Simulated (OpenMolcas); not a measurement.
**AlNH4 (SMILES [NH2][AlH2]): a chain of runs**

Wanted: a series of 16 runs (HF/ANO-RCC-MB, CASSCF(6,6)/ANO-RCC-VDZP, MC-PDFT[tPBE](6,6)/ANO-RCC-VDZP, MRCI(6,6)/ANO-RCC-VDZP, CASPT2(6,6)/ANO-RCC-VDZP, CASPT2[IPEA 0](6,6)/ANO-RCC-VDZP, CASPT2[IPEA 0.15](6,6)/ANO-RCC-VDZP, MC-PDFT[tBLYP](6,6)/ANO-RCC-VDZP, and more) of AlH4N. 

Program for the calculation: OpenMolcas 26.06.

2 further runs of the same task are left out: 1 for a known fault of the program, 1 that didn't finish.

### 1 The molecule

The species is AlNH4 (6 atoms), meant as a singlet with charge 0. SMILES: `[NH2][AlH2]`. Geometry: a GFN2-xTB relaxation, a rough one for these elements and not checked as a minimum.

Bond lengths: N1–Al2 1.774 Å, N1–H3 1.014 Å, N1–H4 1.015 Å, Al2–H5 1.541 Å, Al2–H6 1.541 Å. Angles: N1–Al2–H5 122.2°, N1–Al2–H6 121.7°, Al2–N1–H3 127.2°, Al2–N1–H4 125.8°, H5–Al2–H6 116.2°, H3–N1–H4 107.1°.

### 2 The energy at HF/ANO-RCC-MB (DKH2) (run 1)

Input file step1.input:

```
* AlH4N Hartree-Fock
&GATEWAY
Coord
6
angstrom
N        0.033300      -0.953610       0.082480
Al      -0.024060       0.812590      -0.075910
H        0.544950      -1.604770      -0.502640
H       -0.449880      -1.502170       0.786600
H        0.093740       1.518160      -1.441160
H       -0.198060       1.729800       1.150640
Basis=ANO-RCC-MB
Group=NoSym
&SEWARD
&SCF
PrOrbitals=1 1
```

Command:

```
$ export MOLCAS_MEM=1860
$ pymolcas step1.input > step1.log
```

Log:

```text
--- Start Module: gateway ---
[...]
--- Stop Module: gateway /rc=_RC_ALL_IS_WELL_ ---
--- Start Module: seward ---
[...]
      Basis functions           18
--- Stop Module: seward /rc=_RC_ALL_IS_WELL_ ---
--- Start Module: scf ---
[...]
       Convergence after   9 Iterations
[...]
::    Total SCF energy                               -299.0559167201
[...]
      Total spin, S                                     0.0000000000
[...]
      Total electronic charge=   24.000000
      Total            charge=   -0.000000
[...]
      Dipole Moment (debye):
      Origin of the operator (angstrom)=   -0.0043    0.1936   -0.0200
                   X=  4.8317E-02               Y= -1.6408E+00               Z=  1.4655E-01           Total=  1.6480E+00
      Quadrupole Moment (debye*angstrom):
[...]
--- Stop Module: scf /rc=_RC_ALL_IS_WELL_ ---
[...]
```

It took 1.7 s on 1 thread of Arm Neoverse V2, shared host; peak memory 0.41 GiB.

### 3 The vertical excitations at CASSCF(6,6)/ANO-RCC-VDZP (DKH2, 3 states averaged) (run 2)

Input file step2.input:

```
&GATEWAY
 Coord
 6
 angstrom
 N        0.033300      -0.953610       0.082480
 Al      -0.024060       0.812590      -0.075910
 H        0.544950      -1.604770      -0.502640
 H       -0.449880      -1.502170       0.786600
 H        0.093740       1.518160      -1.441160
 H       -0.198060       1.729800       1.150640
 Basis=ANO-RCC-MB
 Group=NoSym

&SEWARD

&RASSCF
 FileOrb=$CurrDir/step1.ScfOrb
 Spin=1
 Nactel=6 0 0
 Inactive=9
 Ras2=6
 CIRoot=3 3 1
 OrbListing=Nothing
>>> COPY $Project.RunFile RUNFIL1
>>> COPY $Project.RasOrb INPORB

&GATEWAY
 Coord
 6
 angstrom
 N        0.033300      -0.953610       0.082480
 Al      -0.024060       0.812590      -0.075910
 H        0.544950      -1.604770      -0.502640
 H       -0.449880      -1.502170       0.786600
 H        0.093740       1.518160      -1.441160
 H       -0.198060       1.729800       1.150640
 Basis=ANO-RCC-VDZP
 Group=NoSym

&SEWARD
>>> COPY $Project.RunFile RUNFIL2

&EXPBAS

&RASSCF
 FileOrb=$Project.ExpOrb
 Spin=1
 Nactel=6 0 0
 Inactive=9
 Ras2=6
 CIRoot=3 3 1
 OrbListing=Few
 OrbAppear=Compact
```

Command:

```
$ export MOLCAS_MEM=1860
$ pymolcas step2.input > step2.log
```

Log:

```text
[...]
      Basis functions           18
[...]
      Number of active orbitals                  6
[...]
      Spin quantum number                      0.0
[...]
      Active orbitals                            6
[...]
      Number of CSFs                           175
[...]
      Number of root(s) required                 3
[...]
      Convergence after 24 iterations
[...]
      Natural orbitals and occupation numbers for root  1
      sym 1:   1.978633   1.966002   1.971183   0.031874   0.034206   0.018103
      Natural orbitals and occupation numbers for root  2
      sym 1:   1.963554   1.452520   1.947750   0.554904   0.056553   0.024719
      Natural orbitals and occupation numbers for root  3
      sym 1:   1.966908   1.919204   1.040877   1.004553   0.057301   0.011157
      ************************************************************************************************************************
      *                                                    Final results                                                     *
[...]
::    RASSCF root number  1 Total energy:   -299.09520840
::    RASSCF root number  2 Total energy:   -298.88155878
::    RASSCF root number  3 Total energy:   -298.82694127
[...]
      Basis functions           52
[...]
      Convergence after 34 iterations
[...]
      Natural orbitals and occupation numbers for root  1
      sym 1:   1.979790   1.973349   1.999308   0.000929   0.020386   0.026237
      Natural orbitals and occupation numbers for root  2
      sym 1:   1.978705   1.255086   1.987578   0.746340   0.020954   0.011337
[...]
::    RASSCF root number  1 Total energy:   -299.24330575
::    RASSCF root number  2 Total energy:   -299.01091386
::    RASSCF root number  3 Total energy:   -298.97116155
[...]
      Total electronic charge=   24.000000
      Total            charge=   -0.000000
[...]
```

It took 9 s on 1 thread of Arm Neoverse V2, shared host; peak memory 0.41 GiB.

The roots found:

| excited state | energy (eV) |
| --- | --- |
| 1 | 6.324 |
| 2 | 7.405 |

Runs 3 to 4 aren't shown in full; the table further down has their settings and results.

### 4 The vertical excitations at CASPT2(6,6)/ANO-RCC-VDZP (DKH2, ipea shift 0.25 Eh, pt2 variant MS, 3 states averaged) (run 5)

Input file step5.input:

```
* AlH4N CASPT2

&GATEWAY
 Coord
 6
 angstrom
 N        0.033300      -0.953610       0.082480
 Al      -0.024060       0.812590      -0.075910
 H        0.544950      -1.604770      -0.502640
 H       -0.449880      -1.502170       0.786600
 H        0.093740       1.518160      -1.441160
 H       -0.198060       1.729800       1.150640
 Basis=ANO-RCC-VDZP
 Group=NoSym

&SEWARD

&RASSCF
 FileOrb=$CurrDir/step2.RasOrb
 Spin=1
 Nactel=6 0 0
 Inactive=9
 Ras2=6
 CIRoot=3 3 1
 OrbListing=Few
 OrbAppear=Compact

&CASPT2
 Multistate=all
 IPEA=0.25
 Imaginary=0.3

&RASSI
 NrOfJobIphs=1 all
 IphNames
 JOBMIX
 EJob
```

Command:

```
$ export MOLCAS_MEM=1860
$ pymolcas step5.input > step5.log
```

Log:

```text
--- Start Module: gateway ---
[...]
      Basis functions           52
[...]
      Number of active orbitals                  6
[...]
      Spin quantum number                      0.0
[...]
      Active orbitals                            6
[...]
      Number of CSFs                           175
[...]
      Number of root(s) required                 3
[...]
      Convergence after  4 iterations
[...]
      printout of CI-coefficients larger than  0.05 for root  1
      energy=    -299.243306
      conf/sym  111111     Coeff  Weight
             1  222000  -0.97446 0.94957
             5  2u2d00   0.15848 0.02512
            34  202002   0.06525 0.00426
            39  ud20ud   0.06299 0.00397
            43  022020   0.06999 0.00490
            55  uu20dd  -0.05106 0.00261
[...]
      Natural orbitals and occupation numbers for root  1
      sym 1:   1.979791   1.973350   1.999308   0.000929   0.020386   0.026237
      Natural orbitals and occupation numbers for root  2
      sym 1:   1.978706   1.255078   1.987578   0.746348   0.020953   0.011337
      Natural orbitals and occupation numbers for root  3
      sym 1:   1.978084   1.958104   1.025282   0.996109   0.022034   0.020387
      ************************************************************************************************************************
      *                                                    Final results                                                     *
[...]
::    RASSCF root number  1 Total energy:   -299.24330574
::    RASSCF root number  2 Total energy:   -299.01091415
[...]
::    MS-CASPT2 Root  3     Total energy:   -299.24661157
[...]
--- Start Module: rassi ---
[...]
::    RASSI State    1     Total energy:    -299.49728523435977
::    RASSI State    2     Total energy:    -299.27671846564658
::    RASSI State    3     Total energy:    -299.24661157049331
[...]
```

Run time: 5.4 s. Hardware: 1 thread of Arm Neoverse V2, shared host; peak memory 0.39 GiB.

The roots found:

```csv
excited state,energy (eV),strength
1,6.002,0.0524
2,6.821,0.0648
```

Runs 6 to 15 aren't shown in full; the table further down has their settings and results.

### 5 The vertical excitations at PC-NEVPT2(6,6)/ANO-RCC-VDZP (DKH2, pt2 variant QD-PC-NEVPT2, 3 states averaged) (run 16)

Input file step16.inp:

```
&gateway
coord
6
angstrom
N        0.033300      -0.953610       0.082480
Al      -0.024060       0.812590      -0.075910
H        0.544950      -1.604770      -0.502640
H       -0.449880      -1.502170       0.786600
H        0.093740       1.518160      -1.441160
H       -0.198060       1.729800       1.150640
basis
ANO-RCC-VDZP
group
NoSym
&seward
&rasscf
fileorb
$CurrDir/step2.RasOrb
spin
1
nactel
6 0 0
inactive
9
ras2
6
ciroot
3 3 1
orblisting
Few
orbappear
Compact
&caspt2
pc-nevpt2
multistate
all
```

Command:

```
$ export MOLCAS_MEM=1860
$ pymolcas step16.inp > step16.log
```

Log:

```text
--- Start Module: gateway ---
[...]
      Basis functions           52
[...]
--- Start Module: rasscf ---
[...]
      Number of active orbitals                  6
[...]
      Spin quantum number                      0.0
[...]
      Active orbitals                            6
[...]
      Number of CSFs                           175
[...]
      Number of root(s) required                 3
[...]
      Convergence after  4 iterations
[...]
      printout of CI-coefficients larger than  0.05 for root  1
      energy=    -299.243306
      conf/sym  111111     Coeff  Weight
             1  222000  -0.97446 0.94957
             5  2u2d00   0.15848 0.02512
            34  202002   0.06525 0.00426
            39  ud20ud   0.06299 0.00397
            43  022020   0.06999 0.00490
            55  uu20dd  -0.05106 0.00261
[...]
      Natural orbitals and occupation numbers for root  1
      sym 1:   1.979791   1.973350   1.999308   0.000929   0.020386   0.026237
      Natural orbitals and occupation numbers for root  2
      sym 1:   1.978706   1.255078   1.987578   0.746348   0.020953   0.011337
      Natural orbitals and occupation numbers for root  3
      sym 1:   1.978084   1.958104   1.025282   0.996109   0.022034   0.020387
      ************************************************************************************************************************
      *                                                    Final results                                                     *
[...]
::    RASSCF root number  1 Total energy:   -299.24330574
::    RASSCF root number  2 Total energy:   -299.01091415
[...]
::    QD-PC-NEVPT2 Root  3     Total energy:   -299.24329564
[...]
::    QD-SC-NEVPT2 Root  1     Total energy:   -299.49065491
::    QD-SC-NEVPT2 Root  2     Total energy:   -299.27046500
::    QD-SC-NEVPT2 Root  3     Total energy:   -299.23978714
[...]
```

Run time: 5.1 s. Hardware: 1 thread of Arm Neoverse V2, shared host; peak memory 0.39 GiB.

The roots found:

```
excited state  energy (eV)
            1        5.925
            2        6.769
```

### 6 Overview of the runs

| run | level | start basis | task | partner | energy (Eh) | dipole moment (D) of the reference | wall time |
| --- | --- | --- | --- | --- | --- | --- | --- |
| 1 | HF/ANO-RCC-MB (DKH2) | – | energy | base | -299.055917 | 1.65 | 1.7 s |
| 2 | CASSCF(6,6)/ANO-RCC-VDZP (DKH2, 3 states averaged) | ANO-RCC-MB | excited | base | -299.243306 | 1.54 | 9 s |
| 3 | MC-PDFT[tPBE](6,6)/ANO-RCC-VDZP (DKH2, 3 states averaged) | – | excited | base | -299.860341 | – | 5.7 s |
| 4 | MRCI(6,6)/ANO-RCC-VDZP (DKH2, 2 states averaged) | – | excited | base | timeout | – | 4 min |
| 5 | CASPT2(6,6)/ANO-RCC-VDZP (DKH2, ipea shift 0.25 Eh, pt2 variant MS, 3 states averaged) | – | excited | base | -299.497285 | 1.54 | 5.4 s |
| 6 | CASPT2[IPEA 0](6,6)/ANO-RCC-VDZP (DKH2, ipea shift 0 Eh, pt2 variant SS, real shift 0.3 Eh, 3 states averaged) | – | spin-orbit | base | -299.495656 | – | 8.1 s |
| 7 | CASSCF(6,6)/ANO-RCC-VDZP (DKH2) | – | optimise | base | -299.266251 | 1.24 | 1.8 min |
| 8 | CASPT2[IPEA 0.15](6,6)/ANO-RCC-VDZP (DKH2, ipea shift 0.15 Eh, pt2 variant XDW, 3 states averaged, sigma1 shift 0.2) | – | excited | rattled | -299.475248 | 2.59 | 6.6 s |
| 9 | MC-PDFT[tBLYP](6,6)/ANO-RCC-VDZP (DKH2, 3 states averaged) | – | excited | base | -300.053224 | 1.54 | 5.7 s |
| 10 | CASPT2[IPEA 0](6,6)/ANO-RCC-VDZP (DKH2, ipea shift 0 Eh, pt2 variant XMS, 3 states averaged) | – | excited | base | -299.501809 | 1.54 | 5.4 s |
| 11 | CASPT2(6,6)/ANO-RCC-VDZP (DKH2, ipea shift 0.25 Eh, pt2 variant RMS, 3 states averaged, sigma1 shift 0.2) | – | excited | base | -299.497186 | 1.54 | 5.7 s |
| 12 | CASPT2(6,6)/ANO-RCC-VDZP (DKH2, casscf thresholds set, ipea shift 0.25 Eh, pt2 variant XDW, real shift 0.3 Eh) | – | excited | base | -299.495069 | 1.54 | 5.4 s |
| 13 | CASSCF(6,6)/ANO-RCC-VDZP (DKH2, 3 states averaged) | – | excited | base | -299.243306 | 1.54 | 4.2 s |
| 14 | MC-PDFT[trevPBE](6,6)/ANO-RCC-VDZP (DKH2, hybrid share 0.25, 3 states averaged) | – | excited | triplet | -299.618611 | 7.63 | 6.9 s |
| 15 | CASSCF(6,6)/ANO-RCC-VDZP (DKH2, root 3, 3 states averaged) | – | gradient | base | -298.971161 | – | 12 s |
| 16 | PC-NEVPT2(6,6)/ANO-RCC-VDZP (DKH2, pt2 variant QD-PC-NEVPT2, 3 states averaged) | – | excited | base | -299.492044 | 1.54 | 5.1 s |

### 7 Summary of results

| quantity | value |
| --- | --- |
| run 16, PC-NEVPT2(6,6)/ANO-RCC-VDZP: energy of the lowest of 3 roots | -299.49204 Eh |
| run 16, PC-NEVPT2(6,6)/ANO-RCC-VDZP: dipole moment (CASSCF density) | 1.54 D |
| run 16, PC-NEVPT2(6,6)/ANO-RCC-VDZP: lowest excitation energy within this active space | 5.92 eV |

In run 1 the basis is minimal, so the values are rough. All runs together took 7.3 min, the longest 4 min. 1 of the 16 runs did not end normally.
